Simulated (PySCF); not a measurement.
# SiNH3 (SMILES [N][SiH3]): UCCSD(T)/STO-6G

What is the energy change on altering one bond length of SiNH3 at UCCSD(T)/STO-6G? The job is set up through a Python script.

The results are computed with PySCF 2.14.0.

15 further runs of the same task are left out: 4 that didn't finish, 11 set aside as unsound or not needed.

## (1) The structure to begin with

SiNH3: 5 atoms, total charge 0, spin state triplet. SMILES: `[N][SiH3]`. The coordinates come from a GFN2-xTB relaxation.

Bond lengths: N1–Si2 1.655 Å, Si2–H3 1.476 Å, Si2–H4 1.476 Å, Si2–H5 1.476 Å. Angles: N1–Si2–H3 111.3°, N1–Si2–H4 111.1°, N1–Si2–H5 111.1°, H3–Si2–H4 107.7°, H3–Si2–H5 107.7°, H4–Si2–H5 107.7°.

## (2) A single-point energy at UCCSD(T)/STO-6G

job.py reads:

```python
from pyscf import gto, cc

mol = gto.M(
    atom='''
N     -1.536630     0.334330     0.479510
Si     0.010240    -0.002340    -0.003820
H      0.064950    -0.313200    -1.445390
H      0.555100    -1.162980     0.727210
H      0.906340     1.144190     0.242490
''',
    max_memory=1860,
    spin=2,
    verbose=3,
    basis='sto-6g',
)

mf = mol.UHF()
mf.conv_tol = 1e-10
mf.kernel()
if not mf.converged:
    mf = mf.newton().run(mf.mo_coeff, mf.mo_occ)

mycc = cc.CCSD(mf, frozen=6)
mycc.kernel()
e_t = mycc.ccsd_t()
e_tot = mycc.e_tot + e_t
print('E(%s) = %.9f' % ('CCSD(T)', e_tot))
```

Run with:

```
$ OMP_NUM_THREADS=1 python job.py
```

Output:

```text
WARN: HOMO -0.178089599943684 >= LUMO -0.1781650049459

converged SCF energy = -343.85971591757  <S^2> = 2.0137739  2S+1 = 3.0091686
E(UCCSD) = -343.9335435556253  E_corr = -0.07382763805502972
UCCSD(T) correction = -0.000772668642410945
E(CCSD(T)) = -343.934316224
```

It took 0.74 s on 1 thread of Intel Xeon Platinum 8559C (Emerald Rapids), shared host; peak memory 0.12 GiB.

## (3) The distorted shape, same level

run.py reads:

```python
from pyscf import gto, cc

mol = gto.Mole()
mol.atom = '''
N   -2.253530  -0.582919   0.282457
Si  -0.706660  -0.919589  -0.200873
H   -0.651950  -1.230449  -1.642443
H   -0.161800  -2.080229   0.530157
H    0.906340   1.144190   0.242490
'''
mol.verbose = 3
mol.max_memory = 1860
mol.basis = 'sto-6g'
mol.spin = 2
mol.build()

mf = mol.UHF()
mf.conv_tol = 1e-10
mf.kernel()
if not mf.converged:
    mf = mf.newton().run(mf.mo_coeff, mf.mo_occ)

mycc = cc.CCSD(mf, frozen=6)
mycc.kernel()
e_t = mycc.ccsd_t()
energy = mycc.e_tot + e_t
print('E = %.10f Eh' % energy)
```

Run with:

```
$ OMP_NUM_THREADS=1 python run.py
```

Output:

```text
WARN: HOMO -0.15105706862496 >= LUMO -0.178072570072817

converged SCF energy = -343.719738966196  <S^2> = 2.7363156  2S+1 = 3.4561919
E(UCCSD) = -343.8014871308164  E_corr = -0.08174816462024372
UCCSD(T) correction = -0.00170923400641063
E = -343.8031963648 Eh
```

Run time: 0.86 s. Hardware: 1 thread of Intel Xeon Platinum 8559C (Emerald Rapids), shared host; peak memory 0.12 GiB.

## (4) What came out

At UCCSD(T)/STO-6G, 6 core orbitals frozen:

| quantity | value |
| --- | --- |
| first shape: total energy | -343.93432 Eh |
| first shape: dipole moment (Hartree–Fock density) | 1.31 D |
| first shape: HOMO energy (Hartree–Fock orbitals) (highest over α and β) | -8.98 eV |
| first shape: LUMO energy (Hartree–Fock orbitals) (lowest over α and β) | 8.15 eV |
| first shape: correlation energy (6 core orbitals frozen) | -74.6 mEh |
| first shape: (T) correction | -0.77 mEh |
| first shape: ⟨S²⟩ of the reference determinant | 2.014 |
| first shape: T1 diagnostic | 0.009 |
| distorted shape: total energy | -343.80320 Eh |
| distorted shape: dipole moment (Hartree–Fock density) | 1.78 D |
| distorted shape: HOMO energy (Hartree–Fock orbitals) (highest over α and β) | -7.58 eV |
| distorted shape: LUMO energy (Hartree–Fock orbitals) (lowest over α and β) | 6.26 eV |
| distorted shape: correlation energy (6 core orbitals frozen) | -83.5 mEh |
| distorted shape: (T) correction | -1.71 mEh |
| distorted shape: ⟨S²⟩ of the reference determinant | 2.736 |
| distorted shape: T1 diagnostic | 0.056 |
| energy change with the Si2–H5 bond stretched from 1.476 to 2.657 Å | 3.568 eV |

**Reading.** With the Si2–H5 bond stretched from 1.476 to 2.657 Å the energy rises by 3.57 eV (344 kJ/mol). The first shape isn't relaxed at this level, so the change isn't measured from a minimum. The minimal basis adds a large error of its own. Mulliken charges (first shape) of the mean-field density run from -0.32 on N1 to +0.78 on Si2. The triples (first shape) make up 1.0 % of the correlation energy. ⟨S²⟩ (distorted shape) is 2.74 where a pure triplet has 2.00: the reference is spin-contaminated. The T1 diagnostic (distorted shape) of 0.056 is above the customary mark for such species, so a single reference may not serve. The triples (distorted shape) make up 2.0 % of the correlation energy.
